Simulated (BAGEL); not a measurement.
**UHF/6-311+G(d,p) (density fitting with qzvpp-jkfit) run of C3H5 (SMILES [CH2]C=C)**

What is the vertical electron affinity of C3H5 at UHF/6-311+G** (density fitting with qzvpp-jkfit)? 

The calculation is run with BAGEL 1.2.2.

1 further run of the same task is left out (set aside as unsound or not needed).

## 1. The system as given

C3H5 has 8 atoms, charge 0, and is taken as a doublet. SMILES: `[CH2]C=C`. Geometry: relaxed at PBE0-D4/def2-TZVP.

Bond lengths: C1–C2 1.378 Å, C2–C3 1.378 Å, C1–H4 1.084 Å, C1–H5 1.082 Å, C2–H6 1.088 Å, C3–H7 1.084 Å, C3–H8 1.082 Å. Angles: C1–C2–C3 124.8°, C1–C2–H6 117.6°, C3–C2–H6 117.6°, C2–C1–H4 120.9°, C2–C1–H5 121.5°, C2–C3–H7 120.9°, C2–C3–H8 121.5°, H4–C1–H5 117.6°, H7–C3–H8 117.6°.

## 2. A single-point energy at UHF/6-311+G(d,p) (density fitting with qzvpp-jkfit)

hf.json reads:

```json
{ "bagel": [

{
  "title": "molecule",
  "basis": "6-311+gss.json",
  "df_basis": "qzvpp-jkfit",
  "angstrom": "true",
  "geometry": [
    { "atom": "C", "xyz": [   -0.457100,    0.959200,   -0.623300 ] },
    { "atom": "C", "xyz": [    0.342900,    0.233000,    0.231900 ] },
    { "atom": "C", "xyz": [    0.220600,   -1.119900,    0.463300 ] },
    { "atom": "H", "xyz": [   -1.255800,    0.480900,   -1.179400 ] },
    { "atom": "H", "xyz": [   -0.314100,    2.022300,   -0.765500 ] },
    { "atom": "H", "xyz": [    1.128300,    0.766400,    0.762900 ] },
    { "atom": "H", "xyz": [   -0.544000,   -1.703500,   -0.037600 ] },
    { "atom": "H", "xyz": [    0.879200,   -1.638400,    1.147600 ] }
  ]
},
{
  "title": "uhf",
  "nopen": 1
},
{
  "title": "print",
  "file": "orbitals.molden",
  "orbitals": "true"
}

]}
```

The basis set 6-311+G** is read from a file made from the Basis Set Exchange's data (not shown).

Run with:

```sh
BAGEL_NUM_THREADS=1 BAGEL hf.json > hf.out
```

The program printed:

```text
* using 1 threads per process

  ===============================================================
  ===============================================================

  *** Geometry ***

  { "atom" : "C", "xyz" : [     -0.863794,      1.812625,     -1.177866 ] },
  { "atom" : "C", "xyz" : [      0.647987,      0.440306,      0.438227 ] },
  { "atom" : "C", "xyz" : [      0.416874,     -2.116304,      0.875510 ] },
  { "atom" : "H", "xyz" : [     -2.373118,      0.908769,     -2.228743 ] },
  { "atom" : "H", "xyz" : [     -0.593563,      3.821593,     -1.446585 ] },
  { "atom" : "H", "xyz" : [      2.132178,      1.448286,      1.441672 ] },
  { "atom" : "H", "xyz" : [     -1.028011,     -3.219148,     -0.071054 ] },
  { "atom" : "H", "xyz" : [      1.661447,     -3.096127,      2.168650 ] },

  Number of auxiliary basis functions:      315

  Since a DF basis is specified, we compute 2- and 3-index integrals:
    o Being stored without compression. Storage requirement is 0.023 GB

  Number of basis functions:       96
  Number of electrons      :       23

    * METHOD: MOLECULE                             0.11

  *** Open-shell HF ***

  === Nuclear Repulsion ===
    65.1475971735

      * DIIS with orbital gradients will be used.

  === UHF iteration (6-311+gss.json) ===
      0       -116.28589409          0.04914619           0.04
      1       -116.45573279          0.02199784           0.05
      2       -116.48724479          0.00976034           0.05
      3       -116.49540652          0.00109532           0.05
      4       -116.49758606          0.00042504           0.05
      5       -116.49852969          0.00024651           0.05
      6       -116.49948789          0.00010222           0.05
      7       -116.49959476          0.00001940           0.05
      8       -116.49959781          0.00000507           0.05
      9       -116.49959822          0.00000222           0.05
     10       -116.49959845          0.00000073           0.05
     11       -116.49959850          0.00000031           0.05
     12       -116.49959851          0.00000012           0.05
     13       -116.49959852          0.00000005           0.05
     14       -116.49959852          0.00000002           0.05
     15       -116.49959852          0.00000001           0.05
    * SCF iteration converged.

    * S^2 (UHF) is 0.9488

    * Permanent dipole moment:
           (   -0.009974,    -0.006785,    -0.006763) a.u.

    * METHOD: UHF                                  0.83

    * METHOD: PRINT                                0.02

  ===============================================================
```

Run time: 1.1 s. Hardware: 1 thread of Arm Neoverse V1, shared host.

## 3. The singlet anion, same level

calc.json reads:

```json
{ "bagel" : [

{
  "title" : "molecule",
  "basis" : "6-311+gss.json",
  "df_basis" : "qzvpp-jkfit",
  "angstrom" : true,
  "geometry" : [
    { "atom" : "C", "xyz" : [   -0.457100,    0.959200,   -0.623300 ] },
    { "atom" : "C", "xyz" : [    0.342900,    0.233000,    0.231900 ] },
    { "atom" : "C", "xyz" : [    0.220600,   -1.119900,    0.463300 ] },
    { "atom" : "H", "xyz" : [   -1.255800,    0.480900,   -1.179400 ] },
    { "atom" : "H", "xyz" : [   -0.314100,    2.022300,   -0.765500 ] },
    { "atom" : "H", "xyz" : [    1.128300,    0.766400,    0.762900 ] },
    { "atom" : "H", "xyz" : [   -0.544000,   -1.703500,   -0.037600 ] },
    { "atom" : "H", "xyz" : [    0.879200,   -1.638400,    1.147600 ] }
  ]
},
{
  "title" : "hf",
  "charge" : -1
},
{
  "title" : "print",
  "file" : "orbitals.molden",
  "orbitals" : true
}

]}
```

The basis set 6-311+G** is read from a file made from the Basis Set Exchange's data (not shown).

Run with:

```sh
BAGEL_NUM_THREADS=1 BAGEL calc.json > calc.out
```

The program printed:

```text
* using 1 threads per process

  ===============================================================
  ===============================================================

  *** Geometry ***

  { "atom" : "C", "xyz" : [     -0.863794,      1.812625,     -1.177866 ] },
  { "atom" : "C", "xyz" : [      0.647987,      0.440306,      0.438227 ] },
  { "atom" : "C", "xyz" : [      0.416874,     -2.116304,      0.875510 ] },
  { "atom" : "H", "xyz" : [     -2.373118,      0.908769,     -2.228743 ] },
  { "atom" : "H", "xyz" : [     -0.593563,      3.821593,     -1.446585 ] },
  { "atom" : "H", "xyz" : [      2.132178,      1.448286,      1.441672 ] },
  { "atom" : "H", "xyz" : [     -1.028011,     -3.219148,     -0.071054 ] },
  { "atom" : "H", "xyz" : [      1.661447,     -3.096127,      2.168650 ] },

  Number of auxiliary basis functions:      315

  Since a DF basis is specified, we compute 2- and 3-index integrals:
    o Being stored without compression. Storage requirement is 0.023 GB

  Number of basis functions:       96
  Number of electrons      :       23

    * METHOD: MOLECULE                             0.11

  *** RHF ***

  === Nuclear Repulsion ===
    65.1475971735

      * DIIS with orbital gradients will be used.

  === RHF iteration (6-311+gss.json) ===
      0       -116.06795449          0.03505147           0.02
      1       -116.30580045          0.02285864           0.02
      2       -116.44990258          0.00214783           0.02
      3       -116.45186835          0.00048874           0.02
      4       -116.45194945          0.00012743           0.02
      5       -116.45195838          0.00003958           0.02
      6       -116.45195951          0.00001079           0.02
      7       -116.45195961          0.00000274           0.02
      8       -116.45195962          0.00000127           0.02
      9       -116.45195962          0.00000037           0.02
     10       -116.45195962          0.00000018           0.02
     11       -116.45195962          0.00000007           0.02
     12       -116.45195962          0.00000002           0.02
     13       -116.45195962          0.00000001           0.02
    * SCF iteration converged.

    * Permanent dipole moment:
           (   -0.285795,    -0.194347,    -0.193308) a.u.

    * METHOD: HF                                   0.41

    * METHOD: PRINT                                0.02

  ===============================================================
```

Run time: 0.7 s. Hardware: 1 thread of Arm Neoverse V1, shared host.

## 4. Outcome

Level: UHF/6-311+G** (density fitting with qzvpp-jkfit).

```
                                                            quantity          value
                                          doublet C3H5: total energy  -116.49960 Eh
                                         doublet C3H5: dipole moment         0.04 D
                                                  doublet C3H5: ⟨S²⟩          0.949
                                         singlet anion: total energy  -116.45196 Eh
                                          singlet anion: HOMO energy       -0.31 eV
                                          singlet anion: LUMO energy        5.84 eV
singlet anion: HOMO–LUMO gap (to an unbound level, set by the basis)        6.15 eV
                   vertical electron affinity (to the singlet anion)      -1.296 eV
```

What this shows: The anion lies 1.30 eV (125 kJ/mol) above the neutral: the electron isn't bound at this level, and such a value depends on the basis. Hartree–Fock misses the correlation that binds many anions. ⟨S²⟩ (doublet C3H5) is 0.95 where a pure doublet has 0.75: the reference is spin-contaminated.
